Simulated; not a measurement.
## Molecular dynamics of BH₇NP

Input:

```yaml
crystal:
  periodic: [false, false, false]
  atoms:
    - { symbol: B, position_ang: [0.033841, 0.198554, 0.364467] }
    - { symbol: "N", position_ang: [-0.028647, -0.250423, 1.848992] }
    - { symbol: H, position_ang: [-0.797276, -0.840561, 2.163549] }
    - { symbol: H, position_ang: [0.837152, -0.405744, 2.363209] }
    - { symbol: H, position_ang: [1.147678, 0.312534, -0.088829] }
    - { symbol: H, position_ang: [-0.85632, -0.222739, -0.334915] }
    - { symbol: P, position_ang: [-0.543555, 2.351598, 0.344264] }
    - { symbol: H, position_ang: [-1.78138, 2.523266, 1.052564] }
    - { symbol: H, position_ang: [0.25004, 3.074871, 1.298597] }
    - { symbol: H, position_ang: [-0.352233, 1.116944, 1.514702] }
basis:
  gaussian: { orbitals: "6-31G*" }
hamiltonian:
  xc: revpbe
  dispersion: d4
md:
  timestep: 0.5
  n_steps: 200
  ensemble: nve
  temperature: 300.0
  initial_velocities: maxwell_boltzmann
  seed: 6457
```

Run as:

```bash
$ dft run input.yaml --threads 1 --pin off --max-ram 2048MiB --backend cpu --events-out ev --progress --plain --runs-dir out
```

It starts at the highest image of a converged band. Of that band: Neighbouring images differ by up to 1.5 eV, so the band resolves the path poorly. A vibrational analysis at the climbing image gives one clearly imaginary mode, 1153i cm⁻¹: a first-order saddle point.

Output, in part (step lines, the closing report, with atoms numbered from 0):

```
md step     0: t =     0.00 fs  T =   300.0 K  F+E_penalty+E_count = -11565.22154671 eV  E_kin = 0.310224 eV  conserved = -11564.91132271 eV  (26 SCF iters)
[... lines left out ...]
Total energy: -11565.79305975 eV, -425.0350553697 hartree
Atom 0 at     0.082643     0.584619     0.281328 Å, force     0.728844    -3.252186     0.145973 eV/Å
Atom 1 at    -0.084088    -0.244490     1.974658 Å, force     0.485552     0.836205     0.803064 eV/Å
Atom 2 at    -1.152857    -0.280411     2.243160 Å, force     2.603518    -0.778609    -0.803105 eV/Å
Atom 3 at     0.478210    -1.095742     1.701699 Å, force    -1.693167     0.152230     0.525730 eV/Å
Atom 4 at     1.315185     0.512827    -0.021499 Å, force    -1.051864    -0.199405     0.317770 eV/Å
Atom 5 at    -0.708640    -0.203508    -0.271892 Å, force     0.600782     0.063562     0.111078 eV/Å
Atom 6 at    -0.563472     2.270356     0.286045 Å, force    -0.541080     2.448898    -0.113501 eV/Å
Atom 7 at    -1.594373     2.100856     1.284819 Å, force     0.142071     0.205168     0.101187 eV/Å
Atom 8 at     0.525516     2.690988     1.116245 Å, force    -0.312038     0.591287     0.445817 eV/Å
Atom 9 at     0.443679     0.107281     2.850647 Å, force    -0.962619    -0.067150    -1.534013 eV/Å
Dipole moment:     0.035052    -0.694447     1.024210 e Å
```

The steps, from the saved trajectory:

```
time (fs)  T (K)  potential energy less start (eV)  conserved less start (meV/atom)
        0    300                             0.000                             0.00
        3    199                             0.106                             0.15
        6    199                             0.106                             0.13
        9    402                            -0.105                             0.11
       12    749                            -0.464                             0.10
       15   1266                            -1.002                            -0.33
       18   1106                            -0.832                             0.14
       21   1377                            -1.117                            -0.27
       24   1053                            -0.777                             0.18
       27    892                            -0.612                             0.07
       30    808                            -0.525                             0.02
       33    624                            -0.333                             0.23
       36    493                            -0.200                            -0.04
       39    306                            -0.005                             0.14
       42    514                            -0.222                            -0.06
       45    804                            -0.523                            -0.21
       48    817                            -0.534                             0.10
       51   1052                            -0.779                            -0.21
       54   1092                            -0.821                            -0.20
       57    893                            -0.613                             0.02
       60    832                            -0.550                             0.03
       63    831                            -0.548                             0.07
       66    744                            -0.460                            -0.08
       69    499                            -0.204                             0.18
       72    674                            -0.388                            -0.10
       75    822                            -0.540                            -0.02
       78    874                            -0.593                             0.05
       81   1043                            -0.769                            -0.07
       84   1047                            -0.771                             0.18
       87   1063                            -0.790                            -0.14
       90    814                            -0.530                             0.17
       93   1043                            -0.769                            -0.11
       96   1172                            -0.904                            -0.27
       99    875                            -0.594                             0.15
```

The run went to its last step. The conserved energy stayed within 0.37 meV per atom of its start (net change 0.13 meV per atom), so the integration is sound. The kinetic energy rose, since the run started high on the potential surface and went downhill. A run of 0.1 ps of so small a system gives no equilibrium averages. The orbitals stay closed-shell, which can raise the energy where a bond breaks towards radicals; this wasn't checked here.

Between its relaxed ends the band would form B1–P7, N2–H10 and break P7–H10. These pairs go: B1–P7 2.23 → 1.81 Å, N2–H10 1.44 → 1.08 Å, P7–H10 1.71 → 3.50 Å. In the last frame they stand as after the step (other bonds may differ from the relaxed reactants and products). It ends as one piece, BH7NP. Pairs count as bonded within 1.25 times the sum of covalent radii (0.12 Å more for H–H).

Last frame:

```xyz
10
Properties=species:S:1:pos:R:3
B 0.083 0.585 0.281
N -0.084 -0.244 1.975
H -1.153 -0.280 2.243
H 0.478 -1.096 1.702
H 1.315 0.513 -0.021
H -0.709 -0.203 -0.272
P -0.564 2.270 0.286
H -1.594 2.101 1.285
H 0.525 2.691 1.116
H 0.444 0.107 2.851
```

The run took 6.3 min on 1 thread of Arm Neoverse V1, with other jobs on the host, peak memory 0.12 GiB.
